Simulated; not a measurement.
The volume per atom in a series of structures.

Cell A: ZnSnO3 (R3c), 10 atoms in the cell; this is a cell whose start was taken from, or built on, an entry of a structure database, and that this text hasn't matched to a measured one, k-point mesh 8×8×8 on the run's own vectors.
```xyz
10
Lattice="-2.6710 4.6263 0.0000 -5.3420 0.0000 0.0000 -2.6710 1.5421 4.7369" Properties=species:S:1:pos:R:3 pbc="T T T"
Zn    -2.6710     1.5421     0.7085
Zn    -8.0130     4.6263     3.0769
Sn    -2.6710     1.5421     4.7107
Sn    -5.3420     3.0842     2.3423
O     -6.1072     1.4290     1.3582
O     -6.3929     4.5745     1.3582
O     -3.5260     3.2491     1.3582
O     -4.5768     4.5132     3.7267
O     -6.9621     3.0324     3.7267
O     -4.4870     1.7070     3.7267
```

Cell B: ZnSnO3 (R-3), 10 atoms in the cell; this is a cell whose start was taken from, or built on, an entry of a structure database, and that this text hasn't matched to a measured one, k-point mesh 8×8×8 on the run's own vectors.
```xyz
10
Lattice="-2.6854 4.6512 0.0000 -5.3707 0.0000 0.0000 -2.6854 1.5504 4.7587" Properties=species:S:1:pos:R:3 pbc="T T T"
Zn    -5.3707     3.1008     0.4689
Zn    -5.3707     3.1008     4.2898
Sn    -8.0561     4.6512     2.1428
Sn    -2.6854     1.5504     2.6159
O     -6.4315     1.5141     1.2171
O     -4.3099     4.6875     3.5416
O     -3.4662     2.9755     1.2171
O     -7.2752     3.2261     3.5416
O     -6.2144     4.8128     1.2171
O     -4.5270     1.3888     3.5416
```

Plane-wave PAW calculations with the program, its PAW set soft_1. Each column's cells are at rest at that level. Cells are local rest points, mostly with their start's symmetry. The meshes named are those of the closing points.

Values (Å³):

```
cell    PBE
----  -----
A     11.71
B     11.89
```

With PBE the value of B exceeds that of A by 0.18 Å³.
